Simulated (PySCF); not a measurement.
# Spin–spin coupling constants

Bonds (- single, = double, # triple, : aromatic): C1#C2 1.207 Å, C2-C3 1.351 Å, C3#C4 1.216 Å, C4-C5 1.350 Å, C5#C6 1.207 Å. C1 carries H7; C6 carries H8.

Indirect spin–spin couplings were computed at B3LYP/pcJ-1 (PySCF 2.14.0 with density-fitted response routines) on a GFN2-xTB structure, for the isolated molecule, without vibrational or relativistic corrections. Couplings are averaged over pairs made equivalent by symmetry, fast rotation or ring inversion, so a value needn't be that of the named pair in this geometry, while other rotamers aren't included; one pair stands for each set, and the list holds those of at least 1.5 Hz over up to four bonds.

Isotopes: $^{13}$C, $^{1}$H.

| pair | bonds | J (Hz) |
| --- | --- | --- |
| C1, C2 | 1 | 228.3 |
| C1, H7 | 1 | 275.6 |
| C2, C3 | 1 | ? |
| C3, C4 | 1 | ? |
| C1, C3 | 2 | 15.8 |
| C2, C4 | 2 | 19.0 |
| C2, H7 | 2 | 53.6 |
| C1, C4 | 3 | ? |
| C2, C5 | 3 | 8.6 |
| C3, H7 | 3 | 8.0 |
| C1, C5 | 4 | -5.3 |

Question: Estimate the withheld couplings, with signs.

Answer: 
- $^{1}J$(C2,C3) = 181.0 Hz (bond length 1.351 Å)
- $^{1}J$(C3,C4) = 246.0 Hz (bond length 1.216 Å)
- $^{3}J$(C1,C4) = 23.0 Hz

Cost: the B3LYP/pcJ-1 indirect spin-spin coupling run behind this (8 atoms in its input) needed 23 s of wall time on one thread (processor not recorded).
